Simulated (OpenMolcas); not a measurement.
# HS (SMILES [SH]), step by step

Aim: a single-point energy (UHF/pcseg-0), then a single-point energy (CASSCF(3,3)/pcseg-0), then a single-point energy (CASPT2(3,3)/pcseg-0), then a single-point energy (SC-NEVPT2(3,3)/pcseg-0), then a single-point energy (MRCI(3,3)/pcseg-0) of HS. 

Program for the calculation: OpenMolcas 26.06.

3 further runs of the same task are left out: 3 set aside as unsound or not needed.

## (1) The molecule

The species is HS (2 atoms), meant as a doublet with charge 0. As SMILES, `[SH]`. The S1–H2 distance was set to 2.661 Å, away from the relaxed value.

## (2) The energy at UHF/pcseg-0 (run 1)

File mol.xyz:

```xyz
2

S      1.704028    -0.557009     0.876269
H     -0.568010     0.185670    -0.292090
```

File step1.inp:

```
&gateway
 baslib=$CurrDir
 coord=mol.xyz
 basis=pcseg-0
 group=NoSym

&seward

&scf
 uhf
 spin=2
 scramble=0.25
 prorbitals=1 1
```

The basis set pcseg-0 is read from a file made from the Basis Set Exchange's data (not shown).

The run is started by

```
export MOLCAS_MEM=1860
pymolcas step1.inp > step1.log
```

Log:

```text
--- Start Module: gateway ---
[...]
--- Stop Module: gateway /rc=_RC_ALL_IS_WELL_ ---
--- Start Module: seward ---
[...]
      Basis functions           15
--- Stop Module: seward /rc=_RC_ALL_IS_WELL_ ---
--- Start Module: scf ---
[...]
       Convergence after  15 Iterations
[...]
::    Total SCF energy                               -397.5071156782
[...]
      Total spin, S                                     0.8895611657
[...]
      Total electronic charge=   17.000000
      Total            charge=   -0.000000
[...]
      Dipole Moment (debye):
      Origin of the operator (angstrom)=    1.6346   -0.5343    0.8406
                   X= -1.4481E-02               Y=  4.7335E-03               Z= -7.4468E-03           Total=  1.6958E-02
      Quadrupole Moment (debye*angstrom):
[...]
--- Stop Module: scf /rc=_RC_ALL_IS_WELL_ ---
[...]
```

Wall time 1.7 s (1 thread of Arm Neoverse V1, shared host); peak memory 0.37 GiB.

## (3) The energy at CASSCF(3,3)/pcseg-0 (run 2)

mol.xyz is that of step 2.

File step2.input:

```
&GATEWAY
  BasLib=$CurrDir
  Coord=mol.xyz
  Basis=pcseg-0
  Group=NoSym

&SEWARD

&RASSCF
  FileOrb=$CurrDir/step1.UnaOrb
  Spin=2
  Nactel=3 0 0
  Inactive=7
  Ras2=3
  OrbListing=Nothing
```

The basis set pcseg-0 is read from a file made from the Basis Set Exchange's data (not shown).

The run is started by

```
export MOLCAS_MEM=1860
pymolcas step2.input > step2.log
```

Log:

```text
--- Start Module: gateway ---
[...]
--- Stop Module: gateway /rc=_RC_ALL_IS_WELL_ ---
--- Start Module: seward ---
[...]
      Basis functions           15
--- Stop Module: seward /rc=_RC_ALL_IS_WELL_ ---
--- Start Module: rasscf ---
[...]
      Number of active orbitals                  3
[...]
      Spin quantum number                      0.5
[...]
      Active orbitals                            3
[...]
      Number of CSFs                             8
[...]
      Number of root(s) required                 1
[...]
      Convergence after  7 iterations
[...]
      printout of CI-coefficients larger than  0.05 for root  1
      energy=    -397.512753
      conf/sym  111     Coeff  Weight
             1  2u0  -0.80387 0.64620
             4  udu  -0.31067 0.09651
             6  uud  -0.17936 0.03217
             8  0u2  -0.47446 0.22511
      Natural orbitals and occupation numbers for root  1
      sym 1:   1.421094   1.000000   0.578906
      ************************************************************************************************************************
      *                                                    Final results                                                     *
[...]
::    RASSCF root number  1 Total energy:   -397.51275270
[...]
      Total electronic charge=   17.000000
      Total            charge=   -0.000000
[...]
      Dipole Moment (debye):
      Origin of the operator (angstrom)=    1.6346   -0.5343    0.8406
                   X= -2.7630E-02               Y=  9.0328E-03               Z= -1.4206E-02           Total=  3.2354E-02
      Quadrupole Moment (debye*angstrom):
[...]
--- Stop Module: rasscf /rc=_RC_ALL_IS_WELL_ ---
[...]
```

Run time: 1.6 s. Hardware: 1 thread of Arm Neoverse V1, shared host; peak memory 0.37 GiB.

## (4) A single-point energy at CASPT2(3,3)/pcseg-0 (run 3)

mol.xyz is that of step 3.

File step3.input:

```
>>> EXPORT MOLCAS_PRINT=2

&gateway
 baslib = $CurrDir
 coord = mol.xyz
 basis = pcseg-0
 group = NoSym

&seward

&rasscf
 fileorb = $CurrDir/step2.RasOrb
 spin = 2
 nactel = 3 0 0
 inactive = 7
 ras2 = 3
 orblisting = Nothing

&caspt2
 imaginary = 0.1
 frozen = 5
```

The basis set pcseg-0 is read from a file made from the Basis Set Exchange's data (not shown).

The run is started by

```
export MOLCAS_MEM=1860
pymolcas step3.input > step3.log
```

Log:

```text
--- Start Module: gateway ---
[...]
--- Stop Module: gateway /rc=_RC_ALL_IS_WELL_ ---
[...]
      Basis functions           15
[...]
--- Start Module: rasscf ---
[...]
      Number of active orbitals                  3
[...]
      Spin quantum number                      0.5
[...]
      Active orbitals                            3
[...]
      Number of CSFs                             8
[...]
      Number of root(s) required                 1
[...]
      Convergence after  4 iterations
[...]
      printout of CI-coefficients larger than  0.05 for root  1
      energy=    -397.512753
      conf/sym  111     Coeff  Weight
             1  2u0  -0.80387 0.64620
             4  udu  -0.31067 0.09652
             6  uud  -0.17936 0.03217
             8  0u2  -0.47446 0.22511
      Natural orbitals and occupation numbers for root  1
      sym 1:   1.421094   1.000000   0.578906
      ************************************************************************************************************************
      *                                                    Final results                                                     *
[...]
::    RASSCF root number  1 Total energy:   -397.51275270
[...]
      Total electronic charge=   17.000000
      Total            charge=   -0.000000
[...]
      Dipole Moment (debye):
      Origin of the operator (angstrom)=    1.6346   -0.5343    0.8406
                   X= -2.7694E-02               Y=  9.0531E-03               Z= -1.4239E-02           Total=  3.2429E-02
      Quadrupole Moment (debye*angstrom):
[...]
--- Stop Module: rasscf /rc=_RC_ALL_IS_WELL_ ---
--- Start Module: caspt2 ---
[...]
 ###    WARNING: User changed nr of frozen orbitals.                         ###
 ###############################################################################
[...]
      E2 (Variational):          -0.0222809800
      Total energy:            -397.5350336771
[...]
      Reference weight:           0.99171
[...]
::    CASPT2 Root  1     Total energy:   -397.53503368
[...]
--- Stop Module: caspt2 /rc=_RC_ALL_IS_WELL_ ---
[...]
```

It took 1.7 s on 1 thread of Arm Neoverse V1, shared host; peak memory 0.37 GiB.

## (5) A single-point energy at SC-NEVPT2(3,3)/pcseg-0 (run 4)

mol.xyz is that of step 4.

File step4.input:

```
>>> EXPORT MOLCAS_PRINT=2

&GATEWAY
 BasLib=$CurrDir
 Coord=mol.xyz
 Basis=pcseg-0
 Group=NoSym

&SEWARD

&RASSCF
 FileOrb=$CurrDir/step2.RasOrb
 Spin=2
 Nactel=3 0 0
 Inactive=7
 Ras2=3
 OrbListing=Nothing

&CASPT2
 SC-NEVPT2
 Frozen=5
```

The basis set pcseg-0 is read from a file made from the Basis Set Exchange's data (not shown).

The run is started by

```
export MOLCAS_MEM=1860
pymolcas step4.input > step4.log
```

Log:

```text
--- Start Module: gateway ---
[...]
--- Stop Module: gateway /rc=_RC_ALL_IS_WELL_ ---
[...]
      Basis functions           15
[...]
--- Start Module: rasscf ---
[...]
      Number of active orbitals                  3
[...]
      Spin quantum number                      0.5
[...]
      Active orbitals                            3
[...]
      Number of CSFs                             8
[...]
      Number of root(s) required                 1
[...]
      Convergence after  4 iterations
[...]
      printout of CI-coefficients larger than  0.05 for root  1
      energy=    -397.512753
      conf/sym  111     Coeff  Weight
             1  2u0  -0.80387 0.64620
             4  udu  -0.31067 0.09652
             6  uud  -0.17936 0.03217
             8  0u2  -0.47446 0.22511
      Natural orbitals and occupation numbers for root  1
      sym 1:   1.421094   1.000000   0.578906
      ************************************************************************************************************************
      *                                                    Final results                                                     *
[...]
::    RASSCF root number  1 Total energy:   -397.51275270
[...]
      Total electronic charge=   17.000000
      Total            charge=   -0.000000
[...]
      Dipole Moment (debye):
      Origin of the operator (angstrom)=    1.6346   -0.5343    0.8406
                   X= -2.7694E-02               Y=  9.0531E-03               Z= -1.4239E-02           Total=  3.2429E-02
      Quadrupole Moment (debye*angstrom):
[...]
--- Stop Module: rasscf /rc=_RC_ALL_IS_WELL_ ---
--- Start Module: caspt2 ---
[...]
 ###    WARNING: User changed nr of frozen orbitals.                         ###
 ###############################################################################
[...]
      E2 (Variational):          -0.0214910420
[...]
      E2 (Variational):          -0.0214816230
      Total energy:            -397.5342343201
[...]
      Reference weight:           0.99240
[...]
::    SC-NEVPT2 Root  1     Total energy:   -397.53423432
[...]
--- Stop Module: caspt2 /rc=_RC_ALL_IS_WELL_ ---
[...]
```

Wall time 1.7 s (1 thread of Arm Neoverse V1, shared host); peak memory 0.37 GiB.

## (6) The energy at MRCI(3,3)/pcseg-0 (run 5)

mol.xyz is that of step 5.

File step5.inp:

```
* HS MRCI
>>> EXPORT MOLCAS_PRINT=2

&GATEWAY
  BASLIB
  $CurrDir
  COORD
  mol.xyz
  BASIS
  pcseg-0
  GROUP
  NoSym

&SEWARD

&RASSCF
  FILEORB
  $CurrDir/step2.RasOrb
  SPIN
  2
  NACTEL
  3 0 0
  INACTIVE
  7
  RAS2
  3
  ORBLISTING
  Nothing

&MOTRA
  LUMORB
  FROZEN
  5

&GUGA
  ELECTRONS
  7
  SPIN
  2
  INACTIVE
  2
  ACTIVE
  3
  CIALL
  1

&MRCI
  SDCI
```

The basis set pcseg-0 is read from a file made from the Basis Set Exchange's data (not shown).

The run is started by

```
export MOLCAS_MEM=1860
pymolcas step5.inp > step5.log
```

Log:

```text
--- Start Module: gateway ---
[...]
--- Stop Module: gateway /rc=_RC_ALL_IS_WELL_ ---
[...]
      Basis functions           15
[...]
      Number of active orbitals                  3
[...]
      Spin quantum number                      0.5
[...]
      Active orbitals                            3
[...]
      Number of CSFs                             8
[...]
      Number of root(s) required                 1
[...]
      Convergence after  4 iterations
[...]
      printout of CI-coefficients larger than  0.05 for root  1
      energy=    -397.512753
      conf/sym  111     Coeff  Weight
             1  2u0  -0.80387 0.64620
             4  udu  -0.31067 0.09652
             6  uud  -0.17936 0.03217
             8  0u2  -0.47446 0.22511
      Natural orbitals and occupation numbers for root  1
      sym 1:   1.421094   1.000000   0.578906
      ************************************************************************************************************************
      *                                                    Final results                                                     *
[...]
::    RASSCF root number  1 Total energy:   -397.51275270
[...]
      Dipole Moment (debye):
      Origin of the operator (angstrom)=    1.6346   -0.5343    0.8406
                   X= -2.7694E-02               Y=  9.0531E-03               Z= -1.4239E-02           Total=  3.2429E-02
      Quadrupole Moment (debye*angstrom):
[...]
      *** WARNING: Default frozen orbitals is overwritten by user input.
      *** Default values:   5
[...]
--- Start Module: guga ---
[...]
--- Stop Module: guga /rc=_RC_ALL_IS_WELL_ ---
--- Start Module: mrci ---
[...]
       (But an ACPF correction will be computed)
       USE THE DEFAULT ACPF G-VALUE GFAC=  0.28571428571428570
[...]
                      CI ENERGY:  -397.53963997
[...]
                ACPF CORRECTION:    -0.00023680
[...]
      Total electronic charge=   17.000000
      Total            charge=    0.000000
[...]
     ACPF CORRECTION:     -0.00023680
[...]
  CI State   1     Total energy:   -397.53963997     QDav:     -0.00033269     QACPF:     -0.00023680
[...]
--- Stop Module: mrci /rc=_RC_ALL_IS_WELL_ ---
[...]
```

It took 1.8 s on 1 thread of Arm Neoverse V1, shared host; peak memory 0.37 GiB.

## (7) Summary of results

```
                                                     quantity          value
                             run 1, UHF/pcseg-0: total energy  -397.50712 Eh
                            run 1, UHF/pcseg-0: dipole moment         0.02 D
       run 1, UHF/pcseg-0: HOMO energy (highest over α and β)       -9.95 eV
        run 1, UHF/pcseg-0: LUMO energy (lowest over α and β)        0.64 eV
                                     run 1, UHF/pcseg-0: ⟨S²⟩          1.681
                     run 2, CASSCF(3,3)/pcseg-0: total energy  -397.51275 Eh
   run 2, CASSCF(3,3)/pcseg-0: dipole moment (CASSCF density)         0.03 D
                     run 3, CASPT2(3,3)/pcseg-0: total energy  -397.53503 Eh
   run 3, CASPT2(3,3)/pcseg-0: dipole moment (CASSCF density)         0.03 D
                  run 4, SC-NEVPT2(3,3)/pcseg-0: total energy  -397.53423 Eh
run 4, SC-NEVPT2(3,3)/pcseg-0: dipole moment (CASSCF density)         0.03 D
                       run 5, MRCI(3,3)/pcseg-0: total energy  -397.53964 Eh
     run 5, MRCI(3,3)/pcseg-0: dipole moment (CASSCF density)         0.03 D
```

⟨S²⟩ (run 1, UHF/pcseg-0) is 1.68 where a pure doublet has 0.75: the reference is spin-contaminated.
